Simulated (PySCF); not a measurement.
# triplet C2H4 at 6 levels

We compute a comparison of 6 runs (UHF/3-21G, U-wB97M-V/def2-TZVP, U-wB97X/def2-TZVP, UB2PLYP/def2-TZVP, UBHLYP/def2-TZVP, UCAM-B3LYP/def2-TZVP) of triplet C2H4. The job is set up through a Python script.

The results are computed with PySCF 2.14.0.

1 further run of the same task is left out (set aside as unsound or not needed).

## Step 1: Starting point

The species is C2H4 (6 atoms), meant as a triplet with charge 0. SMILES of the parent species: `C=C`. The coordinates come from a PBE0-D4/def2-TZVP relaxation. That shape belongs to the parent species and isn't relaxed for this state.

Bond lengths: C1–C2 1.323 Å, C1–H3 1.085 Å, C1–H4 1.085 Å, C2–H5 1.085 Å, C2–H6 1.085 Å. Angles: C1–C2–H5 121.7°, C1–C2–H6 121.7°, C2–C1–H3 121.7°, C2–C1–H4 121.7°, H5–C2–H6 116.7°, H3–C1–H4 116.7°.

## Step 2: The energy at UHF/3-21G (run 1)

Input file start.xyz:

```xyz
6
C2H4
C     -0.087440    -0.639940    -0.142820
C      0.087490     0.639940     0.142810
H      0.031980    -1.412740     0.608940
H     -0.357440    -0.969100    -1.140500
H     -0.032090     1.412740    -0.608910
H      0.357510     0.969090     1.140480
```

Input file input.py:

```python
from pyscf import gto, scf

system = gto.M(
    atom='start.xyz',
    charge=0,
    max_memory=1860,
    basis='3-21g',
    spin=2,
    verbose=3,
)

mf = scf.UHF(system)
mf.conv_tol = 1e-10
mf.kernel()
if not mf.converged:
    mf = mf.newton().run(mf.mo_coeff, mf.mo_occ)

etot = mf.e_tot
print(f'total energy: {etot:.8f} hartree')
```

Command:

```
$ OMP_NUM_THREADS=1 python input.py
```

Log:

```text
WARN: HOMO 0.0655558070382378 >= LUMO -0.283284038169883

converged SCF energy = -77.4686913220514  <S^2> = 2.0195165  2S+1 = 3.0129829
total energy: -77.46869132 hartree
```

Run time: 0.52 s. Hardware: 1 thread of Arm Neoverse V2, shared host; peak memory 0.1 GiB.

## Step 3: A single-point energy at U-wB97M-V/def2-TZVP (run 2)

Input file job.py:

```python
from pyscf import gto, dft

molecule = gto.M(
    atom=[
    ('C', (-0.087440, -0.639940, -0.142820)),
    ('C', (0.087490, 0.639940, 0.142810)),
    ('H', (0.031980, -1.412740, 0.608940)),
    ('H', (-0.357440, -0.969100, -1.140500)),
    ('H', (-0.032090, 1.412740, -0.608910)),
    ('H', (0.357510, 0.969090, 1.140480)),
],
    basis='def2-tzvp',
    verbose=3,
    charge=0,
    spin=2,
    max_memory=1860,
)

calc0 = dft.UKS(molecule)
calc0.xc = 'wb97m-v'
calc0.conv_tol = 1e-10
calc0.nlcgrids.level = 1
calc0.grids.level = 5
calc0.kernel()
if not calc0.converged:
    calc0 = calc0.newton().run(calc0.mo_coeff, calc0.mo_occ)

energy = calc0.e_tot
print('E = %.10f Eh' % energy)
```

Command:

```
$ OMP_NUM_THREADS=1 python job.py
```

Log:

```text
WARN: HOMO -0.0181609917107046 >= LUMO -0.310721662038382

converged SCF energy = -78.3948701398279  <S^2> = 2.0053479  2S+1 = 3.0035631
E = -78.3948701398 Eh
```

It took 51 s on 1 thread of Arm Neoverse V2, shared host; peak memory 0.48 GiB.

Runs 3 to 5 aren't shown in full; the table further down has their settings and results.

## Step 4: The energy at UCAM-B3LYP/def2-TZVP (run 6)

Input file input.py:

```python
from pyscf import gto, dft

system = gto.Mole()
system.atom = '''
C     -0.165238    -1.209311    -0.269891
C      0.165332     1.209311     0.269872
H      0.060433    -2.669692     1.150730
H     -0.675464    -1.831334    -2.155233
H     -0.060641     2.669692    -1.150673
H      0.675596     1.831315     2.155195
'''
system.verbose = 3
system.unit = 'bohr'
system.spin = 2
system.basis = 'def2-tzvp'
system.max_memory = 1860
system.charge = 0
system.build()

mf = dft.UKS(system, xc='cam-b3lyp')
mf.conv_tol = 1e-10
mf.grids.level = 5
mf.kernel()
if not mf.converged:
    mf = mf.newton().run(mf.mo_coeff, mf.mo_occ)

energy = mf.e_tot
print('E(%s) = %.9f' % ('CAM-B3LYP', energy))
```

Command:

```
$ OMP_NUM_THREADS=1 python input.py
```

Log:

```text
WARN: HOMO -0.0475048472159365 >= LUMO -0.323974921065165

converged SCF energy = -78.4033215348047  <S^2> = 2.0063678  2S+1 = 3.0042422
E(CAM-B3LYP) = -78.403321535
```

Run time: 18 s. Hardware: 1 thread of Arm Neoverse V2, shared host; peak memory 0.42 GiB.

## Step 5: All runs side by side

| run | level | integration grid | nlc grid | energy (Eh) | dipole moment (D) | HOMO energy (eV) | LUMO energy (eV) | wall time |
| --- | --- | --- | --- | --- | --- | --- | --- | --- |
| 1 | UHF/3-21G | – | – | -77.468691 | 0.00 | -6.58 | 1.62 | 0.52 s |
| 2 | U-wB97M-V/def2-TZVP | 5 | 1 | -78.394870 | 0.00 | -5.48 | -2.15 | 51 s |
| 3 | U-wB97X/def2-TZVP | 5 | – | -78.423857 | 0.00 | -5.67 | -2.12 | 17 s |
| 4 | UB2PLYP/def2-TZVP | 5 | – | -78.367627 | 0.00 | -4.54 | -2.38 | 14 s |
| 5 | UBHLYP/def2-TZVP | 5 | – | -78.407131 | 0.00 | -4.51 | -2.93 | 14 s |
| 6 | UCAM-B3LYP/def2-TZVP | 5 | – | -78.403322 | 0.00 | -4.77 | -3.12 | 18 s |

## Step 6: Results

| quantity | value |
| --- | --- |
| run 6: total energy | -78.40332 Eh |
| run 6: dipole moment | 0.00 D |
| run 6: HOMO energy (highest over α and β) | -4.77 eV |
| run 6: LUMO energy (lowest over α and β) | -3.12 eV |
| run 6: ⟨S²⟩ | 2.006 |

**Reading.** Totals of different functionals can't be ranked against each other. All runs together took 1.9 min, the longest 51 s.
